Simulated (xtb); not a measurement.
# triplet C3H2ClFO: a chain of runs

We compute a structure relaxation (triplet C3H2ClFO, GFN2-xTB), then the harmonic vibrations (triplet C3H2ClFO, GFN2-xTB) of C3H2ClFO. 

The calculation is run with xtb 6.7.1.

1 further run of the same task is left out (set aside as unsound or not needed).

## 1. Starting point

C3H2ClFO has 8 atoms, charge 0, and is taken as a triplet. As SMILES of the parent species, `OC1C(F)=C1Cl`. The shape comes from a force field and isn't a relaxed structure. This is one conformer, not always the lowest. That shape belongs to the parent species and isn't relaxed for this state. The run starts from this shape.

Bond lengths: O1–C2 1.503 Å, C2–C3 1.453 Å, C3–F4 1.444 Å, C2–C5 1.449 Å, C3–C5 1.315 Å, C5–Cl6 1.719 Å, O1–H7 0.972 Å, C2–H8 1.039 Å. Some angles: O1–C2–C3 122.6°, O1–C2–C5 124.3°, C3–C2–C5 53.9°, C2–C3–F4 122.6°, C2–C3–C5 62.9°, F4–C3–C5 117.9°, C2–C5–C3 63.2°, C2–C5–Cl6 123.8°, C3–C5–Cl6 125.2°, O1–C2–H8 116.1°.

## 2. A geometry optimisation at GFN2-xTB (run 1)

Contents of mol.xyz:

```xyz
8
start
O      0.15420    -1.03600     1.21720
C     -0.68770    -0.38660     0.15560
C     -0.16890    -0.05140    -1.15970
F      1.21640    -0.24020    -1.52190
C     -0.46370     0.94950    -0.35930
Cl     0.67350     2.05310     0.30770
H      1.05180    -0.66460     1.18510
H     -1.68350    -0.68100     0.11940
```

Started as:

```bash
xtb mol.xyz --acc 0.01 --uhf 2 --gfn 2 -o tight > run.log
```

Standard output:

```text
* xtb version 6.7.1
[...]
          :  # basis functions                  32          :
[...]
          :  # electrons                        34          :
[...]
          :  Hamiltonian                  GFN2-xTB          :
[...]
          :  net charge                          0          :
          :  unpaired electrons                  2          :
[...]
   *** convergence criteria satisfied after 18 iterations ***
[...]
   *** GEOMETRY OPTIMIZATION CONVERGED AFTER 11 ITERATIONS ***
[...]
   *** convergence criteria satisfied after 3 iterations ***
[...]
         ::                     SUMMARY                     ::
         :::::::::::::::::::::::::::::::::::::::::::::::::::::
         :: total energy             -20.583782163467 Eh    ::
         :: gradient norm              0.000551328015 Eh/a0 ::
         :: HOMO-LUMO gap              5.344630344164 eV    ::
         ::.................................................::
         :: SCC energy               -20.694543756640 Eh    ::
         :: -> isotropic ES            0.027010716541 Eh    ::
         :: -> anisotropic ES          0.001525022757 Eh    ::
         :: -> anisotropic XC         -0.004812810950 Eh    ::
         :: -> dispersion             -0.005002012078 Eh    ::
         :: repulsion energy           0.110761593172 Eh    ::
         :: add. restraining           0.000000000000 Eh    ::
         :: total charge               0.000000000000 e     ::
         :::::::::::::::::::::::::::::::::::::::::::::::::::::
[...]
        18        1.0000           -0.3485097              -9.4834 (HOMO)
        19                         -0.1520981              -4.1388 (LUMO)
[...]
     #   Z          covCN         q      C6AA      α(0)
     1   8 O        1.658    -0.379    20.446     6.104
     2   6 C        3.738     0.125    18.615     6.156
     3   6 C        2.750     0.059    26.665     8.456
     4   9 F        0.784    -0.181    11.043     3.925
     5   6 C        2.846    -0.009    28.230     8.708
     6  17 Cl       0.911    -0.028   100.031    15.301
     7   1 H        0.805     0.317     0.673     1.289
     8   1 H        0.925     0.096     1.818     2.109
[...]
     #   Z sym  total        # sym  WBO       # sym  WBO       # sym  WBO
 ---------------------------------------------------------------------------
     1   8 O    2.106 --     2 C    1.057     7 H    0.879
     2   6 C    3.917 --     1 O    1.057     3 C    0.961     8 H    0.924
                             5 C    0.903
     3   6 C    3.274 --     5 C    1.065     4 F    1.034     2 C    0.961
                             6 Cl   0.120
     4   9 F    1.192 --     3 C    1.034
     5   6 C    3.310 --     6 Cl   1.195     3 C    1.065     2 C    0.903
     6  17 Cl   1.417 --     5 C    1.195     3 C    0.120
     7   1 H    0.900 --     1 O    0.879
     8   1 H    0.990 --     2 C    0.924
 ---------------------------------------------------------------------------
[...]
molecular dipole:
                 x           y           z       tot (Debye)
 q only:       -0.352      -0.013       0.235
   full:        0.135       0.256       0.439       1.335
molecular quadrupole (traceless):
[...]
          | TOTAL ENERGY              -20.583782163467 Eh   |
          | GRADIENT NORM               0.000551328015 Eh/α |
          | HOMO-LUMO GAP               5.344630344164 eV   |
           -------------------------------------------------
[...]
```

Standard error:

```text
normal termination of xtb
```

It took 0.12 s on 1 thread of Intel Xeon Platinum 8488C (Sapphire Rapids), shared host.

The path in brief:

| step | energy from the first frame kept (eV) |
| --- | --- |
| 0 | 0.0000 |
| 1 | -0.7509 |
| 2 | -0.9498 |
| 3 | -0.9589 |
| 4 | -0.9612 |
| 5 | -0.9617 |
| 6 | -0.9620 |
| 7 | -0.9623 |
| 8 | -0.9625 |
| 9 | -0.9625 |
| 10 | -0.9625 |

After the run. Bond lengths: O1–C2 1.367 Å, C2–C3 1.498 Å, C3–F4 1.356 Å, C2–C5 1.524 Å, C3–C5 1.469 Å, C5–Cl6 1.692 Å, O1–H7 0.967 Å, C2–H8 1.086 Å. Some angles: O1–C2–C3 125.0°, O1–C2–C5 124.7°, C3–C2–C5 58.2°, C2–C3–F4 119.1°, C2–C3–C5 61.8°, F4–C3–C5 119.7°, C2–C5–C3 60.0°, C2–C5–Cl6 123.9°, C3–C5–Cl6 125.3°, O1–C2–H8 110.2°.

## 3. Multiplicity 3: vibrational wavenumbers at GFN2-xTB (imaginary cutoff -50 1/cm) (run 2)

Contents of detailed.inp:

```
$thermo
   imagthr=-50
$end
```

Contents of mol.xyz:

```xyz
8
C3H2ClFO
O      0.08974    -0.95853     1.17433
C     -0.63155    -0.39460     0.15933
C     -0.09715    -0.08430    -1.20524
F      1.20943    -0.32930    -1.47304
C     -0.46407     1.03800    -0.33138
Cl     0.62180     2.14619     0.34438
H      1.02723    -0.74369     1.07541
H     -1.66333    -0.73097     0.20030
```

Started as:

```bash
xtb mol.xyz --gfn 2 --hess --acc 0.01 -I detailed.inp -c 0 -u 2 -P 1 | tee xtb.out
```

Standard output (excerpt; [...] marks lines left out):

```text
* xtb version 6.7.1
[...]
          :  # basis functions                  32          :
[...]
          :  # electrons                        34          :
[...]
          :  Hamiltonian                  GFN2-xTB          :
[...]
          :  net charge                          0          :
          :  unpaired electrons                  2          :
[...]
   *** convergence criteria satisfied after 19 iterations ***
[...]
         ::                     SUMMARY                     ::
         :::::::::::::::::::::::::::::::::::::::::::::::::::::
         :: total energy             -20.583782162949 Eh    ::
         :: gradient norm              0.000552878751 Eh/a0 ::
         :: HOMO-LUMO gap              5.344665310019 eV    ::
         ::.................................................::
         :: SCC energy               -20.694543976611 Eh    ::
         :: -> isotropic ES            0.027010758540 Eh    ::
         :: -> anisotropic ES          0.001525029518 Eh    ::
         :: -> anisotropic XC         -0.004812791743 Eh    ::
         :: -> dispersion             -0.005002013572 Eh    ::
         :: repulsion energy           0.110761813662 Eh    ::
         :: add. restraining           0.000000000000 Eh    ::
         :: total charge              -0.000000000000 e     ::
         :::::::::::::::::::::::::::::::::::::::::::::::::::::
[...]
        18        1.0000           -0.3485108              -9.4835 (HOMO)
        19                         -0.1520980              -4.1388 (LUMO)
[...]
molecular dipole:
                 x           y           z       tot (Debye)
 q only:       -0.352      -0.013       0.235
   full:        0.135       0.256       0.439       1.335
molecular quadrupole (traceless):
[...]
          | TOTAL ENERGY              -20.583782162949 Eh   |
          | TOTAL ENTHALPY            -20.535372215109 Eh   |
          | TOTAL FREE ENERGY         -20.573092484517 Eh   |
          | GRADIENT NORM               0.000552881156 Eh/α |
[...]
```

Standard error:

```text
normal termination of xtb
```

It took 0.22 s on 1 thread of Intel Xeon Platinum 8488C (Sapphire Rapids), shared host.

## 4. Outcome

```
                                       quantity          value
       run 1, GFN2-xTB: total energy at the end   -20.58378 Eh
                 run 1, GFN2-xTB: dipole moment         1.33 D
   run 1, GFN2-xTB: HOMO energy (partly filled)       -9.48 eV
                   run 1, GFN2-xTB: LUMO energy       -4.14 eV
             run 1, GFN2-xTB: dispersion energy  -13.13 kJ/mol
run 1, GFN2-xTB: mean polarisability (D4 model)     52.0 bohr³
                   multiplicity 3: total energy   -20.58378 Eh
                  multiplicity 3: dipole moment         1.33 D
    multiplicity 3: HOMO energy (partly filled)       -9.48 eV
                    multiplicity 3: LUMO energy       -4.14 eV
              multiplicity 3: dispersion energy  -13.13 kJ/mol
 multiplicity 3: mean polarisability (D4 model)     52.0 bohr³
     multiplicity 3: lowest harmonic wavenumber       118 cm⁻¹
    multiplicity 3: highest harmonic wavenumber      3489 cm⁻¹
              multiplicity 3: zero-point energy   108.4 kJ/mol
```

The optimisation (run 1, GFN2-xTB) took 11 steps and changed the energy by -0.963 eV. All 18 modes (multiplicity 3) are real, so the shape is a minimum at this level. Mulliken charges (multiplicity 3) run from -0.38 on O1 to +0.32 on H7.
